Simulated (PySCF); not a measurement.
Electrostatic solvation of a mixed set.

Level: wB97X-D/pcSseg-2 in PySCF, non-relativistic, each on one gas-phase PBE0-D3(BJ)/def2-TZVP geometry that isn't relaxed in the solvent. The solvent is an IEF-PCM continuum (van der Waals radii × 1.2). Specific hydrogen bonds and non-electrostatic terms are outside this model.

Task: Order them by E(solvent) − E(gas) in chloroform (ε = 4.711), most negative first (kcal/mol).
A. 1-isocyanoprop-2-yne (`C([N+]#[C-])C#C`)
B. `[C-]#[N+]C#CC` (propynyl isocyanide)
C. `[SH:1][CH:2]1[CH2:3][CH2:4][CH2:5][CH2:6]1` with H–S1–C2–C3 -58°, S1–C2–C3–C4 83°, C2–C3–C4–C5 24°, C3–C4–C5–C6 1°, C4–C5–C6–C2 -25°
D. 3-butynenitrile, `C(CC#C)#N`

Result: D (-5.8), A (-5.0), B (-2.8), C (-2.2).

```json
{"SMILES": "C#CCC#N", "charge": "0", "ΔE (kcal/mol)": "-5.8", "polarisation term (kcal/mol)": "-6.7", "HOMO shift (eV)": "+0.18", "dipole gas (D)": "3.76", "dipole solvent (D)": "4.50", "atoms": "8"}
{"SMILES": "[C-]#[N+]CC#C", "charge": "0", "ΔE (kcal/mol)": "-5.0", "polarisation term (kcal/mol)": "-5.7", "HOMO shift (eV)": "+0.17", "dipole gas (D)": "3.63", "dipole solvent (D)": "4.29", "atoms": "8"}
{"SMILES": "[C-]#[N+]C#CC", "charge": "0", "ΔE (kcal/mol)": "-2.8", "polarisation term (kcal/mol)": "-3.2", "HOMO shift (eV)": "+0.06", "dipole gas (D)": "4.19", "dipole solvent (D)": "5.14", "atoms": "8"}
{"SMILES": "SC1CCCC1", "charge": "0", "ΔE (kcal/mol)": "-2.2", "polarisation term (kcal/mol)": "-2.5", "HOMO shift (eV)": "-0.08", "dipole gas (D)": "1.93", "dipole solvent (D)": "2.41", "atoms": "16"}
```

The polarisation term is half the interaction of the solute with the induced surface charges.

Note: wB97X-D ran without an empirical dispersion term, which enters the total energy and its gradient alone.

Time and hardware: 8 timed runs behind this (wB97X-D/pcSseg-2 NMR shielding; inputs of 8 to 16 atoms) took 14 to 89 s of wall time each (median 18 s), on one thread of Arm Neoverse V1 or Arm Neoverse V2. The hosts were shared, so the times are rough.
